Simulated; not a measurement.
C2H2, SMILES `C#C` (charge 0, multiplicity 1).

Cartesian coordinates (Å):
SMILES: C#C
```xyz
4

C      0.5837     0.1264     0.2002
C     -0.5837    -0.1264     0.2727
H      1.6204     0.3510     0.1357
H     -1.6204    -0.3509     0.3371
```
Charge 0, spin multiplicity 1.

Frozen-core energies in cc-pVDZ from the program at a geometry from B3LYP-D3(BJ)/def2-TZVP; the HF reference has <S^2> = 0.00 and the T1 diagnostic is 0.012.

```json
[
 {"level": "HF", "energy (Ha)": "-76.82598"},
 {"level": "MP2", "energy (Ha)": "-77.08037"},
 {"level": "CCSD", "energy (Ha)": "-77.09758"},
 {"level": "CCSD(T)", "energy (Ha)": "-77.10850"}
]
```

Q: Estimate the energies of CCSDT, CCSDT(Q) and CCSDTQ, and give each level's difference from CCSDTQ.

A: 
```json
[
 {"level": "MP2", "energy (Ha)": "-77.08037", "difference from CCSDTQ (mHa)": "29.41"},
 {"level": "CCSD", "energy (Ha)": "-77.09758", "difference from CCSDTQ (mHa)": "12.21"},
 {"level": "CCSD(T)", "energy (Ha)": "-77.10850", "difference from CCSDTQ (mHa)": "1.29"},
 {"level": "CCSDT", "energy (Ha)": "-77.10890", "difference from CCSDTQ (mHa)": "0.89"},
 {"level": "CCSDT(Q)", "energy (Ha)": "-77.10989", "difference from CCSDTQ (mHa)": "-0.10"},
 {"level": "CCSDTQ", "energy (Ha)": "-77.10979", "difference from CCSDTQ (mHa)": "0.00"}
]
```
